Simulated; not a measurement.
System: C₂H₉Si₂, net charge 0, doublet state. It need not be the lowest isomer of its formula. 
Geometry from a B3LYP-D3(BJ)/def2-TZVP optimisation:
```xyz
13

C     -0.4647     1.9820     0.1759
Si    -0.2465     0.3108    -0.5561
C     -1.8534    -0.6670    -0.5442
Si     1.3865    -0.8416     0.6950
H      0.1755     2.8205    -0.0740
H     -1.1824     2.1828     0.9642
H      0.2691     0.4416    -1.9454
H     -2.6160    -0.1684    -1.1453
H     -1.7028    -1.6698    -0.9477
H     -2.2353    -0.7679     0.4737
H      0.9306    -1.0059     2.0993
H      1.6387    -2.1947     0.1328
H      2.6701    -0.0966     0.7078
```
Charge 0, spin multiplicity 2.


Quantity: enthalpy of formation at 298 K (from the atomisation energy, B3LYP-D3(BJ)/def2-TZVP harmonic zero-point and thermal terms from the program, and the atoms' enthalpies of formation in the G2/97 table, which holds older values for B and Si; no spin-orbit terms, and no core term in the frozen-core levels), in kJ/mol. Cores are frozen in the correlated levels unless marked. Open shells are spin-unrestricted. No spin-orbit coupling. Non-relativistic. The coupled-cluster limit lacks core correlation, which all-electron functionals hold. Basis-set limits of correlation are two-point, X^-3; Hartree-Fock from the larger set.

```tsv
level	program	enthalpy of formation at 298 K (kJ/mol)
B3LYP/def2-TZVPD	unnamed code	184.0
CAM-B3LYP/def2-TZVPD	unnamed code	153.7
```

Problem. What does CCSD(T)/CBS(cc-pV(T+d)Z,cc-pV(Q+d)Z) give?

Solution. 145.0 kJ/mol, so CAM-B3LYP/def2-TZVPD differs from it by 8.7 kJ/mol.
